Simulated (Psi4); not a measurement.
**UHF/cc-pVTZ (Cholesky decomposition) run of C2H3S (SMILES [CH]1CS1)**

What is the vertical electron affinity of C2H3S at UHF/cc-pVTZ (Cholesky decomposition)? 

Program for the calculation: Psi4 1.11.

2 further runs of the same task are left out: 2 set aside as unsound or not needed.

**1. The system as given**

C2H3S has 6 atoms, charge 0, and is taken as a doublet. SMILES: `[CH]1CS1`. The shape is that of a GFN2-xTB optimisation.

Bond lengths: C1–C2 1.457 Å, C1–S3 1.715 Å, C2–S3 1.830 Å, C1–H4 1.072 Å, C2–H5 1.087 Å, C2–H6 1.082 Å. Angles: C1–C2–S3 61.7°, C2–C1–S3 69.9°, C1–S3–C2 48.4°, C1–C2–H5 122.1°, C1–C2–H6 118.4°, S3–C2–H5 116.3°, S3–C2–H6 113.2°, C2–C1–H4 129.4°, S3–C1–H4 124.5°, H5–C2–H6 114.1°.

**2. A single-point energy at UHF/cc-pVTZ (Cholesky decomposition)**

Contents of calc.in:

```
memory 1.6 GB

molecule {
  0 2
  C
  C 1 R2
  S 1 R3 2 A3
  H 1 R4 2 A4 3 D4
  H 2 R5 1 A5 4 D5
  H 2 R6 5 A6 1 D6

  R2 = 1.457008
  R3 = 1.715194
  A3 = 69.90797
  R4 = 1.072245
  A4 = 129.41999
  D4 = 118.65659
  R5 = 1.087111
  A5 = 122.08798
  D5 = 13.77863
  R6 = 1.082487
  A6 = 114.11525
  D6 = 153.61407
  units angstrom
  no_reorient
  no_com
}

set basis cc-pVTZ
set reference uhf
set scf_type cd

energy_value, wavefunction = energy("hf", return_wfn=True)
print_variables()
```

On the command line:

```
psi4 -i calc.in -o calc.out -n 1
```

calc.out:

```text
[...]
  Running in c1 symmetry.
[...]
  Nuclear repulsion =   94.399014446247151
[...]
  Multiplicity = 2
[...]
  Nalpha       = 16
  Nbeta        = 15
[...]
    Number of basis functions: 136
[...]
   @UHF iter   1:  -474.89996801687323   -2.48622e-01   2.22530e-03 ADIIS/DIIS
[...]
   @UHF iter  12:  -474.97194531770197   -1.32551e-07   6.39935e-07 DIIS
[...]
   @S^2 Observed:                7.720325141E-01
[...]
    Orbital Energies [Eh]
    ---------------------
    Alpha Occupied:
       1A    -91.957078     2A    -11.287070     3A    -11.281830
       4A     -8.959484     5A     -6.641776     6A     -6.639881
       7A     -6.637767     8A     -1.168568     9A     -0.855151
      10A     -0.824750    11A     -0.663107    12A     -0.623986
      13A     -0.481348    14A     -0.465203    15A     -0.414062
      16A     -0.332866
    Alpha Virtual:
      17A      0.132651    18A      0.153385    19A      0.184478
      20A      0.192843    21A      0.211602    22A      0.299234
      23A      0.342862    24A      0.394525    25A      0.396509
[...]
  @UHF Final Energy:  -474.97194531770197
   => Energetics <=
    Nuclear Repulsion Energy =             94.3990144462471505
    One-Electron Energy =                -840.8717012460973592
    Two-Electron Energy =                 271.5007414821482143
    Total Energy =                       -474.9719453177019659
  UHF NO Occupations:
  HONO-2 :   14  A 1.9976359
  HONO-1 :   15  A 1.9935822
[...]
 Multipole Moments:
 ------------------------------------------------------------------------------------
     Multipole            Electronic (a.u.)      Nuclear  (a.u.)        Total (a.u.)
 ------------------------------------------------------------------------------------
 L = 1.  Multiply by 2.5417464519 to convert [e a0] to [Debye]
 Dipole X            :         -0.3918161            0.6113641            0.2195481
 Dipole Y            :          2.5795501           -3.1834192           -0.6038691
 Dipole Z            :         -0.9978236            1.2240840            0.2262604
 Magnitude           :                                                    0.6812143
[...]
```

It took 9 s on 1 thread of Intel Xeon 6975P-C (Granite Rapids), shared host; peak memory 0.51 GiB.

**3. The singlet anion at the same level**

Contents of input.inp:

```
memory 1.6 GB

molecule mol {
  -1 1
  C
  C 1 1.457008
  S 1 1.715194 2 69.90797
  H 1 1.072245 2 129.41999 3 118.65659
  H 2 1.087111 1 122.08798 4 13.77863
  H 2 1.082487 5 114.11525 1 153.61407
  no_reorient
  no_com
}

set reference uhf
set scf_type cd

energy('scf/cc-pVTZ')
```

On the command line:

```
psi4 -n 1 input.inp input.out
```

input.out:

```text
[...]
  Running in c1 symmetry.
[...]
  Nuclear repulsion =   94.399014446247151
[...]
  Multiplicity = 1
[...]
  Nalpha       = 16
  Nbeta        = 16
[...]
    Number of basis functions: 136
[...]
   @UHF iter   1:  -474.78661599771669   -1.35270e-01   3.53099e-03 ADIIS/DIIS
[...]
   @UHF iter   9:  -474.92490814978902   -4.70576e-07   8.73262e-07 DIIS
[...]
   @S^2 Observed:                0.000000000E+00
[...]
    Orbital Energies [Eh]
    ---------------------
    Alpha Occupied:
       1A    -91.706981     2A    -11.051798     3A    -10.954060
       4A     -8.709871     5A     -6.391614     6A     -6.390393
       7A     -6.389062     8A     -0.897653     9A     -0.617052
      10A     -0.535009    11A     -0.410442    12A     -0.364383
      13A     -0.210545    14A     -0.200267    15A     -0.151318
      16A     -0.010551
    Alpha Virtual:
      17A      0.319480    18A      0.349036    19A      0.369977
      20A      0.383285    21A      0.425451    22A      0.503800
      23A      0.558652    24A      0.613606    25A      0.615414
[...]
  @UHF Final Energy:  -474.92490814978902
   => Energetics <=
    Nuclear Repulsion Energy =             94.3990144462471505
    One-Electron Energy =                -848.6659700875561612
    Two-Electron Energy =                 279.3420474915199634
    Total Energy =                       -474.9249081497890188
  UHF NO Occupations:
  HONO-2 :   14  A 2.0000000
  HONO-1 :   15  A 2.0000000
[...]
 Multipole Moments:
 ------------------------------------------------------------------------------------
     Multipole            Electronic (a.u.)      Nuclear  (a.u.)        Total (a.u.)
 ------------------------------------------------------------------------------------
 L = 1.  Multiply by 2.5417464519 to convert [e a0] to [Debye]
 Dipole X            :         -0.1996499            0.6113641            0.4117142
 Dipole Y            :          3.3457937           -3.1834192            0.1623745
 Dipole Z            :         -0.4512546            1.2240840            0.7728294
 Magnitude           :                                                    0.8905837
[...]
```

Wall time 8.4 s (1 thread of Intel Xeon 6975P-C (Granite Rapids), shared host); peak memory 0.51 GiB.

**4. Results**

At UHF/cc-pVTZ (Cholesky decomposition):

| quantity | value |
| --- | --- |
| doublet C2H3S: total energy | -474.97195 Eh |
| doublet C2H3S: dipole moment | 1.73 D |
| doublet C2H3S: HOMO energy (highest over α and β) | -9.06 eV |
| doublet C2H3S: LUMO energy (lowest over α and β) | 2.63 eV |
| doublet C2H3S: ⟨S²⟩ | 0.772 |
| singlet anion: total energy | -474.92491 Eh |
| singlet anion: HOMO energy | -0.29 eV |
| singlet anion: LUMO energy | 8.69 eV |
| singlet anion: HOMO–LUMO gap (to an unbound level, set by the basis) | 8.98 eV |
| vertical electron affinity (to the singlet anion) | -1.280 eV |

The anion lies 1.28 eV (30 kcal/mol) above the neutral: the electron isn't bound at this level, and such a value depends on the basis. Without diffuse functions anions come out too high. Hartree–Fock misses the correlation that binds many anions.
